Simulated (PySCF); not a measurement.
Excitations are Tamm–Dancoff values on a coarser integration grid. The basis has no diffuse functions, so Rydberg states are missing or too high.

C$_{4}$H$_{6}$, SMILES `C=C1CC1` (charge 0, multiplicity 1)

Method: CAM-B3LYP-D3(BJ)/def2-TZVP (PySCF).

| Property | Value |
|---|---|
| HOMO | -8.78 eV |
| dipole moment | 0.45 D |
| LUMO | 1.28 eV |
| HOMO–LUMO gap | 10.07 eV |
| S1 excitation (TDA) | 6.78 eV |
| S1 oscillator strength | 0.000 |
| brightest of the four lowest singlets (TDA) | 7.72 eV |
| T1 excitation (TDA) | 4.43 eV |
| S1–T1 gap (TDA) | 2.34 eV |
| vertical ionisation energy (Delta-SCF) | 9.74 eV |
| total energy | -155.9291 Ha |
| cost | about 110 core-seconds (a rough figure) |

Bond lengths (Å): C1–C2 1.311, C1–H5 1.083, C1–H6 1.083, C2–C3 1.458, C2–C4 1.458, C3–C4 1.529, C3–H7 1.083, C3–H8 1.083, C4–H9 1.083, C4–H10 1.083. Bond angles (°): C2–C1–H5 121.3, C2–C1–H6 121.3, H5–C1–H6 117.5, C1–C2–C3 148.4, C1–C2–C4 148.4, C3–C2–C4 63.2, C2–C3–C4 58.4, C2–C3–H7 118.7, C2–C3–H8 118.7, C4–C3–H7 117.7, C4–C3–H8 117.7, H7–C3–H8 114.4, C2–C4–C3 58.4, C2–C4–H9 118.7, C2–C4–H10 118.7, C3–C4–H9 117.7, C3–C4–H10 117.7, H9–C4–H10 114.4.
